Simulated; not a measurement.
**How the smallest direct gap on the k points sampled of zinc-blende ZnSe moves with the method**

No measured gap is used here.

```
level (code)           value (eV)
---------------------  ----------
LDA+SOC             0.90
PBEsol+SOC          1.04
r²SCAN+SOC          1.74
PBE0                3.02
Hartree–Fock  (withheld)
```

Fill in the missing entries.


- Hartree–Fock, value (eV): 8.97

Computed values are for a static lattice. Levels without +SOC have no spin–orbit coupling; where heavier elements are present it shifts gaps, mostly down, and can invert bands.  Values are at the measured cell. Cutoffs and k meshes differ between the levels. The program's density-functional and Hartree–Fock values are scalar-relativistic unless marked +SOC, with PAW data made under PBE.
